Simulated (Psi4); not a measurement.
**CCSD(T)/def2-SVP run of C3H8 (propane)**

Aim: the energy change on altering one bond length of C3H8 (propane) at CCSD(T)/def2-SVP, from 2 runs. 

The calculation is run with Psi4 1.11.

1 further run of the same task is left out (set aside as unsound or not needed).

## Step 1: The system as given

The species is C3H8 (11 atoms), meant as a singlet with charge 0. As SMILES, `CCC`. The shape is that of a PBE0-D4/def2-TZVP optimisation.

Bond lengths: C1–C2 1.519 Å, C2–C3 1.519 Å, C1–H4 1.094 Å, C1–H5 1.094 Å, C1–H6 1.093 Å, C2–H7 1.095 Å, C2–H8 1.095 Å, C3–H9 1.093 Å, C3–H10 1.094 Å, C3–H11 1.094 Å. Some angles: C1–C2–C3 112.7°, C1–C2–H7 109.5°, C1–C2–H8 109.5°, C3–C2–H7 109.5°, C3–C2–H8 109.5°, C2–C1–H4 111.1°, C2–C1–H5 111.1°, C2–C1–H6 111.7°, C2–C3–H9 111.7°, C2–C3–H10 111.0°.

## Step 2: A single-point energy at CCSD(T)/def2-SVP

c3h8.in reads:

```
memory 1600 mb

molecule geom {
  0 1
  C     -1.57319700     1.36872863    -1.24438465
  C     -0.23432604     0.34978831     1.08205718
  C      1.74667386    -1.62781008     0.44314078
  H     -2.53298890    -0.14626480    -2.27201772
  H     -0.23111351     2.24688436    -2.54848465
  H     -2.98897981     2.78772398    -0.74984333
  H      0.65573497     1.91259181     2.10647771
  H     -1.62705419    -0.46241598     2.37992108
  H      2.68908028    -2.33910300     2.13690230
  H      3.19873941    -0.84810908    -0.80445641
  H      0.89761991    -3.24220311    -0.52950126
  units au
  symmetry c1
}

set {
  basis           def2-SVP
  reference       rhf
  puream          true
  e_convergence   1e-09
  d_convergence   1e-08
  scf_type        pk
  num_frozen_docc 3
}

e = energy("ccsd(t)")
```

Started as:

```bash
$ psi4 -n 1 c3h8.in c3h8.out
```

c3h8.out:

```text
[...]
  Running in c1 symmetry.
[...]
  Nuclear repulsion =   82.789000606146487
[...]
  Multiplicity = 1
[...]
  Nalpha       = 13
  Nbeta        = 13
[...]
    Number of basis functions: 82
[...]
   @RHF iter   1:  -118.07009598827288   -4.36274e-01   4.97052e-03 DIIS/ADIIS
[...]
   @RHF iter  10:  -118.18209777085384   -3.68061e-12   3.19291e-09 DIIS
[...]
    Orbital Energies [Eh]
    ---------------------
    Doubly Occupied:
       1A    -11.219562     2A    -11.215758     3A    -11.215701
       4A     -1.046095     5A     -0.916628     6A     -0.792071
       7A     -0.625518     8A     -0.600349     9A     -0.552629
      10A     -0.531283    11A     -0.479611    12A     -0.477611
      13A     -0.467215
[...]
  @RHF Final Energy:  -118.18209777085384
   => Energetics <=
    Nuclear Repulsion Energy =             82.7890006061464874
    One-Electron Energy =                -321.6621344927353334
    Two-Electron Energy =                 120.6910361157350025
    Total Energy =                       -118.1820977708538436
[...]
 Multipole Moments:
 ------------------------------------------------------------------------------------
     Multipole            Electronic (a.u.)      Nuclear  (a.u.)        Total (a.u.)
 ------------------------------------------------------------------------------------
 L = 1.  Multiply by 2.5417464519 to convert [e a0] to [Debye]
 Dipole X            :         -0.0948139            0.0905075           -0.0043064
 Dipole Y            :          0.1412743           -0.1348804            0.0063939
 Dipole Z            :          0.4371203           -0.4174067            0.0197135
 Magnitude           :                                                    0.0211672
[...]
      * MP2 total energy                      = -118.627026429392828
[...]
      * CCSD total energy                     = -118.675811086547299
[...]
      * CCSD(T) total energy                  = -118.688953087188111
[...]
```

It took 20 s on 1 thread of Intel Xeon Platinum 8488C (Sapphire Rapids), shared host; peak memory 0.54 GiB.

## Step 3: The distorted shape, same level

input.in reads:

```
memory 1.6 GB

molecule molecule1 {
  0 1
  C     -0.233118     0.123558    -0.867868
  C      0.475382    -0.415642     0.363232
  C      1.523682    -1.462142     0.025132
  H     -0.741018    -0.678142    -1.411668
  H      0.477082     0.588258    -1.557968
  H     -1.581700     1.475200    -0.396800
  H      0.946382     0.411358     0.905332
  H     -0.261618    -0.845442     1.050032
  H      2.022382    -1.838542     0.921432
  H      2.292082    -1.049542    -0.635068
  H      1.074382    -2.316442    -0.489568
  symmetry c1
  no_reorient
  no_com
}

set {
  basis def2-SVP
  puream true
  e_convergence 1e-09
  d_convergence 1e-08
  scf_type pk
  num_frozen_docc 3
}

result, w = energy('ccsd(t)', return_wfn=True)
```

Started as:

```bash
$ psi4 -i input.in -o input.out -n 1
```

input.out:

```text
[...]
  Running in c1 symmetry.
[...]
  Nuclear repulsion =   80.637673575594860
[...]
  Multiplicity = 1
[...]
  Nalpha       = 13
  Nbeta        = 13
[...]
    Number of basis functions: 82
[...]
   @RHF iter   1:  -117.88965615093464   -6.08138e-01   5.26136e-03 ADIIS/DIIS
[...]
   @RHF iter  11:  -118.04106584690592   -9.91918e-12   7.34580e-09 DIIS
[...]
    Orbital Energies [Eh]
    ---------------------
    Doubly Occupied:
       1A    -11.296246     2A    -11.236935     3A    -11.232590
       4A     -1.059801     5A     -0.915261     6A     -0.800391
       7A     -0.644909     8A     -0.592362     9A     -0.554159
      10A     -0.546561    11A     -0.499059    12A     -0.483340
      13A     -0.364269
[...]
  @RHF Final Energy:  -118.04106584690592
   => Energetics <=
    Nuclear Repulsion Energy =             80.6376735755948602
    One-Electron Energy =                -316.9057119769240671
    Two-Electron Energy =                 118.2269725544232699
    Total Energy =                       -118.0410658469059229
[...]
 Multipole Moments:
 ------------------------------------------------------------------------------------
     Multipole            Electronic (a.u.)      Nuclear  (a.u.)        Total (a.u.)
 ------------------------------------------------------------------------------------
 L = 1.  Multiply by 2.5417464519 to convert [e a0] to [Debye]
 Dipole X            :        -27.4993625           28.0126387            0.5132762
 Dipole Y            :         27.4289663          -27.9276010           -0.4986347
 Dipole Z            :          8.4443302           -8.4873269           -0.0429967
 Magnitude           :                                                    0.7168945
[...]
      * MP2 total energy                      = -118.495839436737299
[...]
      * CCSD total energy                     = -118.553930147671011
[...]
      * CCSD(T) total energy                  = -118.571062354992748
[...]
```

It took 20 s on 1 thread of Intel Xeon Platinum 8488C (Sapphire Rapids), shared host; peak memory 0.54 GiB.

## Step 4: Results

Level: CCSD(T)/def2-SVP, 3 core orbitals frozen.

| quantity | value |
| --- | --- |
| first shape: total energy | -118.68895 Eh |
| first shape: HOMO energy (Hartree–Fock orbitals) | -12.71 eV |
| first shape: LUMO energy (Hartree–Fock orbitals) | 4.77 eV |
| first shape: HOMO–LUMO gap (Hartree–Fock orbitals) | 17.48 eV |
| first shape: correlation energy (3 core orbitals frozen) | -506.9 mEh |
| first shape: (T) correction | -13.14 mEh |
| first shape: T1 diagnostic | 0.006 |
| distorted shape: total energy | -118.57106 Eh |
| distorted shape: HOMO energy (Hartree–Fock orbitals) | -9.91 eV |
| distorted shape: LUMO energy (Hartree–Fock orbitals) | 2.37 eV |
| distorted shape: HOMO–LUMO gap (Hartree–Fock orbitals) | 12.28 eV |
| distorted shape: correlation energy (3 core orbitals frozen) | -530.0 mEh |
| distorted shape: (T) correction | -17.13 mEh |
| distorted shape: T1 diagnostic | 0.017 |
| energy change with the C1–H6 bond stretched from 1.093 to 1.967 Å | 3.208 eV |

With the C1–H6 bond stretched from 1.093 to 1.967 Å the energy rises by 3.21 eV (74 kcal/mol). The first shape isn't relaxed at this level, so the change isn't measured from a minimum. A restricted reference can't describe the breaking bond well at this length. The triples (first shape) make up 2.6 % of the correlation energy. The triples (distorted shape) make up 3.2 % of the correlation energy.
